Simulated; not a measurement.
Input file for the program: R-CCSD(T)/def2-SVPD on CH6Si (SMILES C[SiH3]) with ghost functions, monomers drawn apart or pushed together.

Input:
```yaml
crystal:
  periodic: [false, false, false]
  atoms:
    - {symbol: C, position_ang: [0.09783146, 0.45525284, 5.39963498]}
    - {symbol: Si, position_ang: [0.47570771, -1.30519868, 4.88310406]}
    - {symbol: H, position_ang: [-0.89433642, 0.52481041, 5.84911092]}
    - {symbol: H, position_ang: [0.12951595, 1.12618598, 4.53973533]}
    - {symbol: H, position_ang: [0.82682187, 0.80710960, 6.13195689]}
    - {symbol: H, position_ang: [0.42794502, -2.22608275, 6.04429186]}
    - {symbol: H, position_ang: [1.81452122, -1.40039079, 4.25408151]}
    - {symbol: H, position_ang: [-0.52410125, -1.77883157, 3.88846164]}
basis:
  gaussian:
    orbitals: def2-SVPD
    ghost_atoms:
      - {symbol: I, position_ang: [-0.54800288, 1.27885211, -0.48810470]}
      - {symbol: H, position_ang: [-0.81436029, -0.01915501, 0.43963663]}
magnetization: {spin_polarized: false}
correlation: {method: ccsd_t, electrons: outside_noble_gas}
scf: {lower_state_search: off}
```

Output:

```
Functional definition: HF
[...]
these checks for a lower state are left out or cut short: stability, starts, cluster_reference, orbital_swaps, neighbouring_geometries, increment
integrals: 0.27 GiB planned
1176 factors; integrals over basis functions are off by at most 1.2e-3 eV
mean field: 0.28 GiB planned
mean field evaluation 1: about -8983.1766 eV, gradient 2.1e1 eV
mean field evaluation 2: about -8983.1773 eV, gradient 2.1e1 eV
mean field evaluation 4: about -8984.5306 eV, gradient 2.1e0 eV
mean field evaluation 8: about -8984.5503 eV, gradient 3.0e-4 eV
mean field -8984.55030006 eV, -330.1761335801 hartree, gradient 1.3e-6 eV, S^2 0.000000; 0 other end points of the search recorded, 0 dependent functions left out
6 core orbitals not correlated
reference -8984.55030006 eV, -330.1761335801 hartree; 7, 7 occupied and 122, 122 virtual orbitals, 1176 factors
second order -7.33930797 eV of doubles, -0.00000000 eV of singles
coupled cluster: 0.74 GiB planned
cycle   1  -8.18404120 eV  change   -8.4e-1 eV  update   6.5e-2
cycle   2  -8.48087801 eV  change   -3.0e-1 eV  update   2.0e-2
cycle   3  -8.50028135 eV  change   -1.9e-2 eV  update   5.3e-3
cycle   4  -8.49910515 eV  change    1.2e-3 eV  update   1.8e-3
cycle   5  -8.49873211 eV  change    3.7e-4 eV  update   5.0e-4
cycle   6  -8.49868139 eV  change    5.1e-5 eV  update   1.5e-4
cycle   7  -8.49869013 eV  change   -8.7e-6 eV  update   4.0e-5
cycle   8  -8.49869300 eV  change   -2.9e-6 eV  update   1.2e-5
perturbative correction -0.22721360 eV, -0.0083499458 hartree
Total energy: -8993.27620666 eV, -330.4968047331 hartree
Checks for a lower state left out: stability, starts, cluster_reference, orbital_swaps, neighbouring_geometries, increment
```

The run converged.

Cost: roughly 8 core-seconds.
